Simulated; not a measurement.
Molecule: C3H6O (charge 0, singlet). SMILES: C=CCO
Coordinates optimised at B3LYP-D3(BJ)/def2-TZVP:
```xyz
10

C      1.6892    -0.3896    -0.5271
C      0.7546     0.1540     0.2425
C     -0.6261     0.4924    -0.2244
O     -1.6295    -0.1713     0.5449
H      1.5002    -0.6114    -1.5719
H      2.6760    -0.6245    -0.1493
H      0.9599     0.3622     1.2888
H     -0.7297     0.2642    -1.2921
H     -0.8254     1.5579    -0.0904
H     -1.4513    -1.1180     0.5094
```

Wanted: enthalpy of formation at 298 K, in kcal/mol. Conventions: six Cartesian d functions in 6-31G* and its kin unless marked 5d; non-relativistic; no spin-orbit coupling; open shells spin-unrestricted; dispersion terms only where a functional's name holds one. First-principles rows: single points at B3LYP-D3(BJ) geometries, with unscaled harmonic terms from B3LYP/6-31G* at its own minima, enthalpies of formation by atomisation with measured atoms.

```tsv
species	coefficient	E at HF/6-31G*, Eh	E at wB97M-V/def2-TZVPD, Eh	H(298 K) - E, kcal/mol
C=CCO	+1	-191.91668	-193.10781	57.28
C atom	-3	-37.68086	-37.84643	-
H atom	-6	-0.49823	-0.49411	-
O atom	-1	-74.78393	-75.07806	-
```

The atoms take no thermal term, since their enthalpies of formation at 0 K are used: the result is the sum of coefficient times E, plus the molecule's thermal term, plus number times (enthalpy of formation minus H(298) - H(0)) over the atoms. Measured values of the atoms (G2/97 table in ASE), kcal/mol:

| atom | number | enthalpy of formation of the gas at 0 K | H(298) - H(0) of the element's standard state |
|---|---|---|---|
| C | 3 | 169.98 | 0.25 |
| H | 6 | 51.63 | 1.01 |
| O | 1 | 58.99 | 1.04 |

Measured values: CRC Handbook, as tabulated in the package chemicals; they hold spin-orbit and core effects, anharmonicity and other conformers.  Value to compare with, the measured value: -29.8 kcal/mol. 1 Eh = 627.5095 kcal/mol.

**Question.** Work the quantity out at each level, and compare with the measured value.

**Answer.** 
- HF/6-31G*: the sum of coefficient times E is -1.10079 Eh, or -690.76 kcal/mol; the thermal terms add 57.28; the atoms' measured terms add 870.86. Result: 237.4 kcal/mol. Its error against the measured value is 267.2 kcal/mol.
- wB97M-V/def2-TZVPD: the sum of coefficient times E is -1.52580 Eh, or -957.45 kcal/mol; the thermal terms add 57.28; the atoms' measured terms add 870.86. Result: -29.3 kcal/mol. Its error against the measured value is 0.5 kcal/mol.
